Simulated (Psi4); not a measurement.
Calculation: SAPT0/jun-cc-pVDZ, frozen core (Psi4 1.11).

Psi4 input:

```
molecule {
0 1
C 0.00000016 -0.00000114 0.00000350
H -0.61607877 -0.87028170 -0.22202219
H -0.46587995 0.89097678 -0.41874832
H 0.09391727 0.11253890 1.07923886
H 0.98804129 -0.13323284 -0.43847185
--
0 1
F 2.69247881 3.68442557 1.48146718
Cl 1.77492950 2.39126024 1.05900040
units angstrom
symmetry c1
no_reorient
no_com
}
set basis jun-cc-pvdz
set scf_type df
set freeze_core true
energy('sapt0')
```

Part of the output:

```
    SAPT Results
  --------------------------------------------------------------------------------------------------------
    Electrostatics                 -1.77692003 [mEh]      -1.11503415 [kcal/mol]      -4.66530289 [kJ/mol]
      Elst10,r                     -1.77692003 [mEh]      -1.11503415 [kcal/mol]      -4.66530289 [kJ/mol]

    Exchange                        4.19025844 [mEh]       2.62942687 [kcal/mol]      11.00152202 [kJ/mol]
      Exch10                        4.19025844 [mEh]       2.62942687 [kcal/mol]      11.00152202 [kJ/mol]
      Exch10(S^2)                   4.18461257 [mEh]       2.62588403 [kcal/mol]      10.98669878 [kJ/mol]

    Induction                      -1.03948475 [mEh]      -0.65228653 [kcal/mol]      -2.72916685 [kJ/mol]
      Ind20,r                      -2.21691315 [mEh]      -1.39113400 [kcal/mol]      -5.82050467 [kJ/mol]
      Exch-Ind20,r                  1.74083824 [mEh]       1.09239249 [kcal/mol]       4.57057017 [kJ/mol]
      delta HF,r (2)               -0.56340984 [mEh]      -0.35354502 [kcal/mol]      -1.47923234 [kJ/mol]

    Dispersion                     -1.93457358 [mEh]      -1.21396325 [kcal/mol]      -5.07922222 [kJ/mol]
      Disp20                       -2.12388809 [mEh]      -1.33275990 [kcal/mol]      -5.57626740 [kJ/mol]
      Exch-Disp20                   0.18931451 [mEh]       0.11879665 [kcal/mol]       0.49704518 [kJ/mol]
      Disp20 (SS)                  -1.06194404 [mEh]      -0.66637995 [kcal/mol]      -2.78813370 [kJ/mol]
      Disp20 (OS)                  -1.06194404 [mEh]      -0.66637995 [kcal/mol]      -2.78813370 [kJ/mol]
      Exch-Disp20 (SS)              0.08496264 [mEh]       0.05331486 [kcal/mol]       0.22306939 [kJ/mol]
      Exch-Disp20 (OS)              0.10435187 [mEh]       0.06548179 [kcal/mol]       0.27397579 [kJ/mol]

  Total HF                          1.37385366 [mEh]       0.86210619 [kcal/mol]       3.60705228 [kJ/mol]
  Total SAPT0                      -0.56071992 [mEh]      -0.35185706 [kcal/mol]      -1.47216994 [kJ/mol]
```
